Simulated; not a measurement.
`NC1(F)C=N1` + H₂S → `FC1(S)C=N1` + NH₃  (substitution at a C–N bond)

Calculated with an electronic-structure code (gas phase, PBE0-D4/def2-TZVP geometries, no zero-point term in ΔE). CBS: MP2 limit from def2 TZ/QZ plus the TZ coupled-cluster correction, frozen cores. This one scheme is used for every species. Functionals use def2-TZVPP. Each species was taken in one conformer, which may not be the lowest.

```tsv
level	ΔE (kcal/mol)	difference from CCSD(T)/CBS
B97M-V	2.3	0.6
ωB97X-V	2.7	1.0
B2PLYP	2.3	0.6
CAM-B3LYP	3.5	1.8
CCSD(T)/def2-SVP	6.2	4.5
HF/def2-TZVPP	5.8	4.1
CCSD(T)/def2-TZVPP	2.7	1.0
SCS-MP2/def2-QZVPP	1.5	-0.2
HF/CBS(def2)	5.7	4.0
MP2/CBS(def2)	0.5	-1.2
CCSD(T)/CBS	1.7	0
```

Largest T1 diagnostic among the species: 0.012.

At CCSD(T), def2-SVP lies +4.5 kcal/mol from the extrapolated value and def2-TZVPP +1.0 kcal/mol. In def2-TZVPP, CCSD(T) changes the Hartree–Fock value by −3.1 kcal/mol (the triples alone add −0.7 kcal/mol) and MP2 changes it by −4.3 kcal/mol.

CCSD(T)/CBS has its own doubt, a few kJ/mol and more with outer-core shells, so smaller differences from it don't rank the levels.

Wall-clock times of runs on species here (3 to 8 atoms): PBE0-D4/def2-TZVPP single point (4 runs), 0.25 to 3.2 s each; PBE0-D4/def2-TZVP vibrational analysis (4 runs), 2.9 s to 1.9 min each. They ran on 2 threads of various AMD EPYC and Arm Neoverse processors (where recorded). Some hosts were shared, and the program was a development build.
